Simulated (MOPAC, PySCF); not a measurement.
C$_{3}$H$_{6}$O, SMILES `CC(=O)C`, neutral singlet in the gas phase. 

Cartesian coordinates (Å):
```xyz
10

C     -1.2641    -0.2794    -0.0366
C     -0.0020     0.4275    -0.4794
C      1.2651     0.0734     0.2675
O     -0.0059     1.2327    -1.3808
H     -1.1441    -1.3612    -0.1366
H     -2.1085     0.0536    -0.6353
H     -1.4578    -0.0788     1.0201
H      1.4636    -0.9983     0.1861
H      2.1050     0.6348    -0.1345
H      1.1488     0.2938     1.3317
```
Charge 0, multiplicity 1.

All levels are single points at this geometry (B3LYP-D3(BJ)/def2-TZVP); Pople sets use spherical d functions. Orbital energies aren't observables, and empty levels follow the basis.

```tsv
level	HOMO (eV)	LUMO (eV)	gap (eV)	dipole (D)	vertical IE, Delta-SCF (eV)
B3LYP-D3(BJ)/def2-TZVP in PySCF	-6.99	-0.63	6.36	2.99	9.62
B3LYP/3-21G in PySCF	-6.42	-0.06	6.35	2.64	–
B3LYP/6-311+G** in PySCF	-7.05	-0.74	6.31	3.15	–
B3LYP/6-31G* in PySCF	-6.61	-0.22	6.39	2.79	9.44
BP86/6-31G* in PySCF	-5.31	-1.23	4.08	2.69	–
M06-2X/6-31G* in PySCF	-8.56	1.11	9.67	2.83	–
PBE/6-31G* in PySCF	-5.19	-1.13	4.05	2.67	9.24
SVWN5/6-31G* in PySCF	-5.30	-1.32	3.98	2.77	9.45
HF/STO-3G in PySCF	-8.80	8.15	16.95	1.92	–
AM1 in MOPAC	-10.63	0.99	11.63	2.75	–
PM3 in MOPAC	-10.75	0.84	11.59	2.71	–
PM6 in MOPAC	-10.26	0.71	10.97	3.50	–
PM7 in MOPAC	-10.25	0.86	11.11	3.36	–
```
